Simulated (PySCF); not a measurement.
What does the PBE0-D3(BJ)/def2-SVP structure of `C1(=O)COC[CH]1` [radical] look like in three dimensions? (Doublet state.)

```
atom  x, y, z in Å
O1    -2.215   -0.608    0.606
C2    -1.082   -0.284    0.294
C3     0.110   -1.089    0.301
C4     1.246   -0.271   -0.160
O5     0.749    1.029   -0.397
C6    -0.641    1.089   -0.200
H7     0.150   -2.138    0.596
H8     2.064   -0.235    0.589
H9     1.702   -0.689   -1.084
H10   -0.902    1.865    0.542
H11   -1.171    1.336   -1.140
```

Any rigid rotation of these coordinates is as good. Atoms count from 1 in this order. The 6 heavy atoms lie in one plane (0.014 Å rms). The 3 C–C bonds span 1.438 Å (C2–C3, drawn single in one of several resonance forms) to 1.524 Å (C2–C6, drawn single), a spread of 0.086 Å. C2 (carbon bonded to 2 C and O) is planar (angles 128.3°, 126.2° and 105.4°, sum 360.0°, 0.00 Å off the plane of its three neighbours). The 3 C–O bonds span 1.220 Å (O1=C2, drawn double in one of several resonance forms) to 1.411 Å (C4–O5, drawn single), a spread of 0.191 Å.

Bonds between heavy atoms (Å): O1=C2 1.220, C2–C3 1.438, C3–C4 1.473, C4–O5 1.411, O5–C6 1.405, C2–C6 1.524.

Method: PBE0-D3(BJ)/def2-SVP geometry optimisation, gas phase in PySCF.

Point group: near Cs, missed by 0.09 Å at most; the miss may be what the optimiser left on a soft mode. PBE0-D3(BJ)/def2-SVP frequencies: not computed here. ⟨S²⟩ = 0.766 (exact for a doublet: 0.75).

Time and hardware: the PBE0-D3(BJ)/def2-SVP geometry optimisation behind this (11 atoms in its input) took 22 s (wall time) on one thread (processor not recorded).
